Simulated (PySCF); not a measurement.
Gas-phase reaction: 2 CH3SiH2 + C4H8 (1-butene) + Cl2 = 2 (CH3)3SiCl

Energies from PySCF, thermal terms from the rigid-rotor harmonic-oscillator model, ideal gas at 1 bar. S°(298 K) at PBE0/def2-TZVP differs from the NASA 1993 table for C4H8 (1-butene) (-15 J/mol/K); whether the harmonic model or the table's entry is off was not settled. † marks an energy on the PBE0/def2-TZVP geometry and frequencies; other levels use their own. MP2 freezes the core. Open shells (unrestricted): CH3SiH2 (multiplicity 2); the rest are closed-shell singlets. B3LYP is the form with VWN-RPA correlation. CH3SiH2: computed as isolated molecules; such fragments, hydroxides, amides, oligomers or adducts are transient or little studied in the gas. MP2 isn't extrapolated to the basis-set limit; its ΔH°(298 K) is -960.8 kJ in def2-SVP and -1009.4 kJ in def2-TZVPP. The harmonic model lacks anharmonicity and excited electronic states, which grow with temperature; levels with a mode under 35 cm⁻¹ are left out. Internal rotation in CH3SiH2, C4H8 (1-butene), (CH3)3SiCl is treated as a harmonic vibration of one conformer, which makes the entropy rough.

ΔH° and ΔS° at 298 K: B3LYP/def2-TZVP† -905 kJ, -327 J/K; BLYP/def2-TZVP† -861 kJ, -327 J/K; HF/def2-TZVP† -862 kJ, -327 J/K; M06-2X/def2-TZVP† -968 kJ, -327 J/K; MP2/def2-TZVPP† -1009 kJ, -327 J/K; PBE/def2-SVP -910 kJ, -326 J/K.

### Question
With the heat capacities included, give log10 K (1 bar) at 500, 600, 800, 1800, 2500 K from B3LYP/def2-TZVP†, BLYP/def2-TZVP†, HF/def2-TZVP†, M06-2X/def2-TZVP†, MP2/def2-TZVPP†, PBE/def2-SVP.

### Answer
```csv
T (K),B3LYP/def2-TZVP†,BLYP/def2-TZVP†,HF/def2-TZVP†,M06-2X/def2-TZVP†,MP2/def2-TZVPP†,PBE/def2-SVP
500,77.6,73.0,73.2,84.2,88.5,78.1
600,62.0,58.2,58.3,67.5,71.1,62.4
800,42.5,39.6,39.7,46.6,49.3,42.8
1800,10.4,9.1,9.2,12.2,13.4,10.6
2500,3.4,2.5,2.5,4.7,5.6,3.5
```
